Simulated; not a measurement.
in.yaml

```yaml
crystal:
  periodic: [false, false, false]
  atoms:
    - {symbol: P, position_ang: [0.000000, -0.142639, 1.547609]}
    - {symbol: C, position_ang: [0.000000, 0.593780, 0.000000]}
    - {symbol: P, position_ang: [0.000000, -0.142639, -1.547609]}
    - {symbol: H, position_ang: [0.000000, 1.691006, 0.000000]}
basis:
  gaussian: {orbitals: 6-31G}
total_charge: 1
magnetization: {spin_polarized: false, initial_magnetization: 2}
correlation: {method: sc_nevpt2, electrons: all, active_space: {window: {electrons: 4, orbitals: 4}, states: [{multiplicity: 3, weights: [1, 1]}], root: 5}}
scf: {omitted_lower_state_checks: [cluster_reference]}
```

```sh
$ dft run in.yaml --threads 1 --pin off --events-out ev --progress --plain --max-ram 2393MiB
```

One thing in this input was set wrong on purpose, beside settings that are merely unusual. What is the gravest fault, and what does the program do?

Root beyond the states. How the run ends: refused.
```
Error: the active space averages no state 5, counted from zero
```

The run behind this (4 atoms in its input) lasted 0.03 s of wall time on one thread of Arm Neoverse V1. The host was shared, so the time is rough. The program was a development build.
